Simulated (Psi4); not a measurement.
# AlCl2 (SMILES [Cl][Al][Cl]) at U-wB97M-V/def2-TZVPD (sweep point 4)

What is the vertical ionisation energy of AlCl2 at U-wB97M-V/def2-TZVPD (sweep point 4)? 

Program for the calculation: Psi4 1.11.

4 further runs of the same task are left out: 4 set aside as unsound or not needed.

### Step 1. The system as given

AlCl2: 3 atoms, total charge 0, spin state doublet. SMILES: `[Cl][Al][Cl]`. The coordinates come from a PBE0-D4/def2-TZVP relaxation.

Bond lengths: Cl1–Al2 2.102 Å, Al2–Cl3 2.102 Å. Angles: Cl1–Al2–Cl3 118.9°.

### Step 2. The energy at U-wB97M-V/def2-TZVPD (sweep point 4)

Contents of input.inp:

```
memory 1600 MB

molecule mol {
  0 2
  Cl     1.374800     0.868300     0.838700
  Al    -0.432100     0.520700    -0.177200
  Cl    -0.953600    -1.453800    -0.674700
  units angstrom
  symmetry c1
}

set {
  basis def2-TZVPD
  reference uks
  puream true
  scf_type pk
  dft_radial_points 50
  dft_spherical_points 194
  maxiter 150
}

result, w = energy("wb97m-v", return_wfn=True)
```

Run with:

```
$ psi4 -n 1 input.inp input.out
```

input.out:

```text
[...]
  Running in c1 symmetry.
[...]
  Nuclear repulsion =  153.526194826504110
[...]
  Multiplicity = 2
[...]
  Nalpha       = 24
  Nbeta        = 23
[...]
    Number of basis functions: 135
[...]
   @UKS iter   1: -1162.85612188747677   -3.92299e-01   3.03130e-03 DIIS/ADIIS
[...]
   @UKS iter   7: -1162.90652775352214   -5.84121e-07   9.56405e-07 DIIS
[...]
   @S^2 Observed:                7.511542284E-01
[...]
    Orbital Energies [Eh]
    ---------------------
    Alpha Occupied:
       1A   -101.869372     2A   -101.869363     3A    -56.376863
       4A     -9.643573     5A     -9.643563     6A     -7.345578
       7A     -7.345568     8A     -7.341870     9A     -7.341860
      10A     -7.341412    11A     -7.341402    12A     -4.356002
      13A     -2.871078    14A     -2.869833    15A     -2.866789
      16A     -0.949274    17A     -0.938184    18A     -0.552280
      19A     -0.489282    20A     -0.456710    21A     -0.453000
      22A     -0.435192    23A     -0.427849    24A     -0.308673
    Alpha Virtual:
      25A     -0.003569    26A      0.028390    27A      0.043506
[...]
  @UKS Final Energy: -1162.90652775352214
   => Energetics <=
    Nuclear Repulsion Energy =            153.5261948265041099
    One-Electron Energy =               -1914.1397690917899581
    Two-Electron Energy =                 655.4575990358118815
    DFT Exchange-Correlation Energy =     -57.9470510324251293
    Empirical Dispersion Energy =           0.0000000000000000
    VV10 Nonlocal Energy =                  0.1964985083770902
    Total Energy =                      -1162.9065277535221412
[...]
 Multipole Moments:
 ------------------------------------------------------------------------------------
     Multipole            Electronic (a.u.)      Nuclear  (a.u.)        Total (a.u.)
 ------------------------------------------------------------------------------------
 L = 1.  Multiply by 2.5417464519 to convert [e a0] to [Debye]
 Dipole X            :         -0.5291871            0.1098554           -0.4193317
 Dipole Y            :          0.6282172           -0.1303686            0.4978485
 Dipole Z            :          0.0000000           -0.0000000            0.0000000
 Magnitude           :                                                    0.6509165
[...]
```

Wall time 18 s (1 thread of AMD EPYC 9R45 (Zen 5), shared host); peak memory 1.1 GiB.

### Step 3. The singlet cation

Contents of alcl2.inp:

```
memory 1600 MB

molecule {
  1 1
  Cl     1.374800     0.868300     0.838700
  Al    -0.432100     0.520700    -0.177200
  Cl    -0.953600    -1.453800    -0.674700
  symmetry c1
}

set basis def2-TZVPD
set puream true
set scf_type pk
set dft_radial_points 50
set dft_spherical_points 194

e_tot, wfn = energy('wb97m-v', return_wfn=True)
print_variables()
```

Run with:

```
$ psi4 alcl2.inp alcl2.out -n 1
```

alcl2.out:

```text
[...]
  Running in c1 symmetry.
[...]
  Nuclear repulsion =  153.526194826504110
[...]
  Multiplicity = 1
[...]
  Nalpha       = 23
  Nbeta        = 23
[...]
    Number of basis functions: 135
[...]
   @RKS iter   1: -1162.50905014272848   -4.52273e-02   3.03391e-03 ADIIS/DIIS
[...]
   @RKS iter   8: -1162.58695251384006   -1.03008e-07   3.27356e-07 DIIS
[...]
    Orbital Energies [Eh]
    ---------------------
    Doubly Occupied:
       1A   -102.099807     2A   -102.099800     3A    -56.678579
       4A     -9.870948     5A     -9.870940     6A     -7.574002
       7A     -7.573994     8A     -7.568477     9A     -7.568469
      10A     -7.568097    11A     -7.568089    12A     -4.651744
      13A     -3.167235    14A     -3.166172    15A     -3.160554
      16A     -1.163663    17A     -1.151866    18A     -0.763628
      19A     -0.694416    20A     -0.664209    21A     -0.661805
      22A     -0.642908    23A     -0.635526
[...]
  @RKS Final Energy: -1162.58695251384006
   => Energetics <=
    Nuclear Repulsion Energy =            153.5261948265041099
    One-Electron Energy =               -1902.9148075608916315
    Two-Electron Energy =                 644.4205156788403883
    DFT Exchange-Correlation Energy =     -57.8129515241348244
    Empirical Dispersion Energy =           0.0000000000000000
    VV10 Nonlocal Energy =                  0.1940960658422241
    Total Energy =                      -1162.5869525138400604
[...]
 Multipole Moments:
 ------------------------------------------------------------------------------------
     Multipole            Electronic (a.u.)      Nuclear  (a.u.)        Total (a.u.)
 ------------------------------------------------------------------------------------
 L = 1.  Multiply by 2.5417464519 to convert [e a0] to [Debye]
 Dipole X            :         -1.3849464            0.1098554           -1.2750910
 Dipole Y            :          1.6436447           -0.1303686            1.5132761
 Dipole Z            :          0.0000000           -0.0000000            0.0000000
 Magnitude           :                                                    1.9788536
[...]
```

It took 17 s on 1 thread of AMD EPYC 9R45 (Zen 5), shared host; peak memory 1.1 GiB.

### Step 4. What came out

At U-wB97M-V/def2-TZVPD (sweep point 4):

```
                                          quantity           value
                       doublet AlCl2: total energy  -1162.90653 Eh
                      doublet AlCl2: dipole moment          1.65 D
 doublet AlCl2: HOMO energy (highest over α and β)        -8.40 eV
  doublet AlCl2: LUMO energy (lowest over α and β)        -1.95 eV
                               doublet AlCl2: ⟨S²⟩           0.751
                      singlet cation: total energy  -1162.58695 Eh
                       singlet cation: HOMO energy       -17.29 eV
                       singlet cation: LUMO energy        -8.95 eV
                     singlet cation: HOMO–LUMO gap         8.34 eV
vertical ionisation energy (to the singlet cation)        8.696 eV
```

What this shows: The vertical ionisation energy comes to 8.70 eV (201 kcal/mol). 
